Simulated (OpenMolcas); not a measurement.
**H2S2 (SMILES SS), step by step**

We compute a series of 13 runs (HF/ANO-XS-MB, CASSCF(14,10)/ANO-XS-VDZP, MC-PDFT[trevPBE](14,10)/ANO-XS-VDZP, RASPT2(14,10)/ANO-XS-VDZP, CASPT2[IPEA 0](14,10)/ANO-XS-VDZP, CASPT2(13,10)/ANO-XS-VDZP, MC-PDFT[tOPBE](14,10)/ANO-XS-VDZP, SC-NEVPT2(14,10)/ANO-XS-VDZP, and more) of H2S2. 

Program for the calculation: OpenMolcas 26.06.

1 further run of the same task is left out (it didn't finish).

### Step 1. The system as given

H2S2 has 4 atoms, charge 0, and is taken as a singlet. SMILES: `SS`. The coordinates come from a PBE0-D4/def2-TZVP relaxation.

Bond lengths: S1–S2 2.046 Å, S1–H3 1.347 Å, S2–H4 1.347 Å. Angles: S1–S2–H4 98.6°, S2–S1–H3 98.6°.

### Step 2. The energy at HF/ANO-XS-MB (DKH2) (run 1)

The input, step1.inp:

```
&GATEWAY
 Coord
 4
 bohr
 S      1.48245235    -1.49139075     0.31499845
 S      0.11379931     2.11944123     0.12729195
 H     -0.42598206    -2.55602466     1.61926852
 H     -1.17028849     1.92799308    -2.06159672
 Basis
 ANO-XS-MB
 Group
 NoSym

&SEWARD
 Relativistic
 R02E00

&SCF
 PrOrbitals
 1 1
```

On the command line:

```bash
$ export MOLCAS_MEM=1860
$ pymolcas step1.inp > step1.log
```

Output:

```text
--- Start Module: gateway ---
[...]
--- Stop Module: gateway /rc=_RC_ALL_IS_WELL_ ---
--- Start Module: seward ---
[...]
      Basis functions           20
--- Stop Module: seward /rc=_RC_ALL_IS_WELL_ ---
[...]
--- Start Module: scf ---
[...]
       Convergence after   8 Iterations
[...]
::    Total SCF energy                               -798.1739656748
[...]
      Total spin, S                                     0.0000000000
[...]
      Total electronic charge=   34.000000
      Total            charge=   -0.000000
[...]
      Dipole Moment (debye):
      Origin of the operator (angstrom)=    0.3965    0.1560    0.1099
                   X= -1.5437E+00               Y= -6.0736E-01               Z= -4.2775E-01           Total=  1.7132E+00
      Quadrupole Moment (debye*angstrom):
[...]
--- Stop Module: scf /rc=_RC_ALL_IS_WELL_ ---
[...]
```

Run time: 2.7 s. Hardware: 1 thread of Arm Neoverse N1, shared host; peak memory 0.37 GiB.

### Step 3. The vertical excitations at CASSCF(14,10)/ANO-XS-VDZP (DKH2, 5 states averaged) (run 2)

The input, step2.inp:

```
&GATEWAY
Coord
4
bohr
S      1.48245235    -1.49139075     0.31499845
S      0.11379931     2.11944123     0.12729195
H     -0.42598206    -2.55602466     1.61926852
H     -1.17028849     1.92799308    -2.06159672
Basis=ANO-XS-MB
Group=NoSym
&SEWARD
Relativistic=R02E00
&RASSCF
FileOrb=$CurrDir/step1.ScfOrb
Spin=1
Nactel=14 0 0
Inactive=10
Ras2=10
CIRoot=5 5 1
OrbListing=Nothing
>>> COPY $Project.RunFile RUNFIL1
>>> COPY $Project.RasOrb INPORB
&GATEWAY
Coord
4
bohr
S      1.48245235    -1.49139075     0.31499845
S      0.11379931     2.11944123     0.12729195
H     -0.42598206    -2.55602466     1.61926852
H     -1.17028849     1.92799308    -2.06159672
Basis=ANO-XS-VDZP
Group=NoSym
&SEWARD
Relativistic=R02E00
>>> COPY $Project.RunFile RUNFIL2
&EXPBAS
&RASSCF
FileOrb=$Project.ExpOrb
Spin=1
Nactel=14 0 0
Inactive=10
Ras2=10
CIRoot=5 5 1
OrbListing=NoCore
```

On the command line:

```bash
$ export MOLCAS_MEM=1860
$ pymolcas step2.inp > step2.log
```

Output:

```text
--- Start Module: gateway ---
[...]
      Basis functions           20
[...]
      Number of active orbitals                 10
[...]
      Spin quantum number                      0.0
[...]
      Active orbitals                           10
[...]
      Number of CSFs                          4950
[...]
      Number of root(s) required                 5
[...]
      Convergence after  5 iterations
[...]
      printout of CI-coefficients larger than  0.05 for root  1
      energy=    -798.230606
      conf/sym  1111111111     Coeff  Weight
             1  2222222000   0.97205 0.94488
           426  2222022200  -0.11988 0.01437
           739  22ud2220ud  -0.09079 0.00824
[...]
      Natural orbitals and occupation numbers for root  1
      sym 1:   1.998343   1.997986   1.971837   1.971639   1.959888   1.994903   1.997127   0.045575   0.031573   0.031129
      Natural orbitals and occupation numbers for root  2
      sym 1:   1.998065   1.996701   1.969512   1.973043   1.946048   1.065755   1.941945   1.043017   0.033246   0.032667
      Natural orbitals and occupation numbers for root  3
      sym 1:   1.998142   1.996285   1.973397   1.969542   1.947535   1.943404   1.055052   1.049578   0.033720   0.033346
[...]
::    RASSCF root number  1 Total energy:   -798.23060647
::    RASSCF root number  2 Total energy:   -798.01884598
[...]
      Basis functions           46
[...]
      Convergence after 14 iterations
[...]
      Natural orbitals and occupation numbers for root  2
      sym 1:   1.997603   1.996018   1.978191   1.979938   1.955469   1.078226   1.939562   1.009623   0.037726   0.027643
      Natural orbitals and occupation numbers for root  3
      sym 1:   1.997614   1.995575   1.979704   1.977371   1.956827   1.932108   1.067013   1.017642   0.047648   0.028498
      Natural orbitals and occupation numbers for root  4
      sym 1:   1.997204   1.993145   1.981372   1.977016   1.954928   1.841747   1.161617   0.063860   0.852397   0.176715
      Natural orbitals and occupation numbers for root  5
      sym 1:   1.997273   1.994600   1.978651   1.977895   1.950525   1.211074   1.788670   0.066945   0.805840   0.228526
      ************************************************************************************************************************
      *                                                    Final results                                                     *
[...]
::    RASSCF root number  2 Total energy:   -798.16867033
::    RASSCF root number  3 Total energy:   -798.16843834
::    RASSCF root number  4 Total energy:   -798.11264863
::    RASSCF root number  5 Total energy:   -798.11071606
[...]
```

Run time: 29 s. Hardware: 1 thread of Arm Neoverse N1, shared host; peak memory 0.38 GiB.

The roots found:

| excited state | energy (eV) |
| --- | --- |
| 1 | 5.786 |
| 2 | 5.792 |
| 3 | 7.310 |
| 4 | 7.363 |

Runs 3 to 4 aren't shown in full; the table further down has their settings and results.

### Step 4. The vertical excitations at RASPT2(14,10)/ANO-XS-VDZP (DKH2, ipea shift 0.25 Eh, pt2 variant SS, 5 states averaged) (run 5)

The input, step5.input:

```
>>> EXPORT MOLCAS_PRINT=2

&GATEWAY
  Coord
  4
  bohr
  S      1.48245235    -1.49139075     0.31499845
  S      0.11379931     2.11944123     0.12729195
  H     -0.42598206    -2.55602466     1.61926852
  H     -1.17028849     1.92799308    -2.06159672
  Basis = ANO-XS-VDZP
  Group = NoSym

&SEWARD
  Relativistic = R02E00

&RASSCF
  FileOrb = $CurrDir/step2.RasOrb
  Spin = 1
  Nactel = 14 1 1
  Inactive = 10
  Ras1 = 6
  Ras2 = 2
  Ras3 = 2
  CIRoot = 5 5 1
  OrbListing = NoCore

&CASPT2
  Multistate = all
  NoMultistate
```

On the command line:

```bash
$ export MOLCAS_MEM=1860
$ pymolcas step5.input > step5.log
```

Output:

```text
--- Start Module: gateway ---
[...]
--- Stop Module: gateway /rc=_RC_ALL_IS_WELL_ ---
[...]
      Basis functions           46
[...]
--- Start Module: rasscf ---
[...]
      Number of active orbitals                 10
[...]
      Spin quantum number                      0.0
[...]
      Active orbitals                           10
[...]
      Number of CSFs                            67
[...]
      Number of root(s) required                 5
[...]
      Convergence after 45 iterations
[...]
      printout of CI-coefficients larger than  0.05 for root  1
      energy=    -798.354816
      conf/sym  1111111111     Coeff  Weight
             1  2222222000   0.98746 0.97508
             3  2222220200  -0.12090 0.01462
[...]
      Natural orbitals and occupation numbers for root  1
      sym 1:   1.999978   1.998051   1.998374   1.999332   1.999732   1.999969   1.966122   0.033895   0.002638   0.001910
      Natural orbitals and occupation numbers for root  2
      sym 1:   1.999987   1.999944   1.998289   1.999063   1.943138   1.070337   1.956214   1.014084   0.017270   0.001674
      Natural orbitals and occupation numbers for root  3
      sym 1:   1.999959   1.999938   1.999490   1.998154   1.067480   1.935218   1.957755   1.013466   0.026911   0.001628
      Natural orbitals and occupation numbers for root  4
      sym 1:   1.999994   1.999884   1.998597   1.995907   1.289939   1.715382   1.958921   0.046756   0.712016   0.282605
      Natural orbitals and occupation numbers for root  5
      sym 1:   1.999988   1.999992   1.997429   1.998323   1.654885   1.349210   1.957855   0.046711   0.651689   0.343919
      ************************************************************************************************************************
      *                                                    Final results                                                     *
[...]
::    RASSCF root number  1 Total energy:   -798.35481638
::    RASSCF root number  2 Total energy:   -798.13771868
[...]
      Total electronic charge=   34.000000
      Total            charge=   -0.000000
[...]
      Dipole Moment (debye):
      Origin of the operator (angstrom)=    0.3965    0.1560    0.1099
                   X=  8.1891E-01               Y=  3.5578E-01               Z=  1.3285E-01           Total=  9.0268E-01
      Quadrupole Moment (debye*angstrom):
[...]
--- Stop Module: rasscf /rc=_RC_ALL_IS_WELL_ ---
[...]
--- Start Module: caspt2 ---
[...]
::    CASPT2 Root  2     Total energy:   -798.39565956
::    CASPT2 Root  3     Total energy:   -798.39508318
::    CASPT2 Root  4     Total energy:   -798.33404668
::    CASPT2 Root  5     Total energy:   -798.33459101
[...]
```

It took 26 s on 1 thread of Arm Neoverse N1, shared host; peak memory 0.38 GiB.

The roots found:

| excited state | energy (eV) |
| --- | --- |
| 1 | 5.392 |
| 2 | 5.408 |
| 3 | 7.069 |
| 4 | 7.054 |

Runs 6 to 12 aren't shown in full; the table further down has their settings and results.

### Step 5. The excited states at CASPT2[IPEA 0](14,10)/ANO-XS-VDZP (DKH2, ipea shift 0 Eh, pt2 variant XDW, 5 states averaged, weight exponent 100) (run 13)

The input, step13.input:

```
&GATEWAY
Coord
4
bohr
S      1.48245235    -1.49139075     0.31499845
S      0.11379931     2.11944123     0.12729195
H     -0.42598206    -2.55602466     1.61926852
H     -1.17028849     1.92799308    -2.06159672
Basis = ANO-XS-VDZP
Group = NoSym
&SEWARD
Relativistic = R02E00
&RASSCF
FileOrb = $CurrDir/step2.RasOrb
Spin = 1
Nactel = 14 0 0
Inactive = 10
Ras2 = 10
CIRoot = 5 5 1
OrbListing = NoCore
&CASPT2
XMultistate = all
DWMS = 100
DWType = 2
IPEA = 0
Imaginary = 0.1
```

On the command line:

```bash
$ export MOLCAS_MEM=1860
$ pymolcas step13.input > step13.log
```

Output:

```text
--- Start Module: gateway ---
[...]
--- Stop Module: gateway /rc=_RC_ALL_IS_WELL_ ---
[...]
      Basis functions           46
[...]
--- Start Module: rasscf ---
[...]
      Number of active orbitals                 10
[...]
      Spin quantum number                      0.0
[...]
      Active orbitals                           10
[...]
      Number of CSFs                          4950
[...]
      Number of root(s) required                 5
[...]
      Convergence after 10 iterations
[...]
      printout of CI-coefficients larger than  0.05 for root  1
      energy=    -798.381313
      conf/sym  1111111111     Coeff  Weight
             1  2222222000  -0.97712 0.95477
           426  2222022200   0.10998 0.01210
           739  22ud2220ud   0.08359 0.00699
[...]
      Natural orbitals and occupation numbers for root  1
      sym 1:   1.997765   1.997173   1.979937   1.979019   1.967657   1.994573   1.996305   0.039241   0.023615   0.024715
      Natural orbitals and occupation numbers for root  2
      sym 1:   1.997602   1.996017   1.978185   1.979933   1.955465   1.078213   1.939547   1.009636   0.037741   0.027660
      Natural orbitals and occupation numbers for root  3
      sym 1:   1.997612   1.995574   1.979699   1.977365   1.956823   1.932090   1.067033   1.017621   0.047670   0.028514
      Natural orbitals and occupation numbers for root  4
      sym 1:   1.997203   1.993143   1.981397   1.977024   1.954835   1.843413   1.160026   0.064012   0.853974   0.174972
      Natural orbitals and occupation numbers for root  5
      sym 1:   1.997271   1.994598   1.978675   1.977915   1.950347   1.208960   1.790803   0.067163   0.807934   0.226333
      ************************************************************************************************************************
      *                                                    Final results                                                     *
[...]
::    RASSCF root number  1 Total energy:   -798.38131267
::    RASSCF root number  2 Total energy:   -798.16869275
[...]
      Total electronic charge=   34.000000
      Total            charge=   -0.000000
[...]
      Dipole Moment (debye):
      Origin of the operator (angstrom)=    0.3965    0.1560    0.1099
                   X=  3.4394E-01               Y=  1.3494E-01               Z=  9.3532E-02           Total=  3.8112E-01
      Quadrupole Moment (debye*angstrom):
[...]
::    XDW-CASPT2 Root  2     Total energy:   -798.42512685
::    XDW-CASPT2 Root  3     Total energy:   -798.42482443
::    XDW-CASPT2 Root  4     Total energy:   -798.36766302
::    XDW-CASPT2 Root  5     Total energy:   -798.36659592
[...]
```

It took 56 s on 1 thread of Arm Neoverse N1, shared host; peak memory 0.38 GiB.

The roots found:

| excited state | energy (eV) |
| --- | --- |
| 1 | 5.160 |
| 2 | 5.168 |
| 3 | 6.724 |
| 4 | 6.753 |

### Step 6. The series

| run | level | task | active rule | partner | energy (Eh) | dipole moment (D) of the reference | wall time |
| --- | --- | --- | --- | --- | --- | --- | --- |
| 1 | HF/ANO-XS-MB (DKH2) | energy | – | base | -798.173966 | 1.71 | 2.7 s |
| 2 | CASSCF(14,10)/ANO-XS-VDZP (DKH2, 5 states averaged) | excited | full valence | base | -798.381289 | 1.27 | 29 s |
| 3 | CASSCF(14,10)/ANO-XS-VDZP (DKH2) | optimise | full valence | base | -798.398258 | 1.37 | 46 s |
| 4 | MC-PDFT[trevPBE](14,10)/ANO-XS-VDZP (DKH2, 5 states averaged) | excited | full valence | base | -799.574826 | – | 31 s |
| 5 | RASPT2(14,10)/ANO-XS-VDZP (DKH2, ipea shift 0.25 Eh, pt2 variant SS, 5 states averaged) | excited | full valence | base | -798.593826 | 1.34 | 26 s |
| 6 | CASSCF(14,10)/ANO-XS-VDZP (DKH2, 5 states averaged, second multiplicity 3, second roots 4) | spin-orbit | full valence | base | -798.381313 | – | 58 s |
| 7 | CASPT2[IPEA 0](14,10)/ANO-XS-VDZP (DKH2, ipea shift 0 Eh, pt2 variant XMS, 5 states averaged) | excited | full valence | base | -798.621195 | 1.27 | 59 s |
| 8 | CASPT2(13,10)/ANO-XS-VDZP (DKH2, ipea shift 0.25 Eh, pt2 variant SS) | energy | full valence | cation | -798.262260 | – | 17 s |
| 9 | MC-PDFT[tOPBE](14,10)/ANO-XS-VDZP (DKH2, 5 states averaged) | excited | full valence | base | -799.652918 | 1.27 | 20 s |
| 10 | SC-NEVPT2(14,10)/ANO-XS-VDZP (DKH2, pt2 variant QD-SC-NEVPT2, 5 states averaged) | excited | full valence | base | -798.594327 | 1.27 | 92 s |
| 11 | CASPT2(14,10)/ANO-XS-VDZP (DKH2, casscf solver Home, ipea shift 0.25 Eh, pt2 variant RMS, 5 states averaged) | excited | full valence | base | -798.613754 | 1.27 | 56 s |
| 12 | CASPT2[IPEA 0.15](14,10)/ANO-XS-VDZP (DKH2, ipea shift 0.15 Eh, pt2 variant SS, 5 states averaged) | excited | full valence | triplet | -798.446624 | 1.68 | 51 s |
| 13 | CASPT2[IPEA 0](14,10)/ANO-XS-VDZP (DKH2, ipea shift 0 Eh, pt2 variant XDW, 5 states averaged, weight exponent 100) | excited | full valence | base | -798.614757 | 1.27 | 56 s |

### Step 7. Summary of results

```
                                                                                    quantity          value
                  run 13, CASPT2[IPEA 0](14,10)/ANO-XS-VDZP: energy of the lowest of 5 roots  -798.61476 Eh
                   run 13, CASPT2[IPEA 0](14,10)/ANO-XS-VDZP: dipole moment (CASSCF density)         1.27 D
run 13, CASPT2[IPEA 0](14,10)/ANO-XS-VDZP: lowest excitation energy within this active space        5.16 eV
```

In words: In run 1 the basis is minimal, so the values are rough. All runs together took 9.1 min, the longest 92 s.
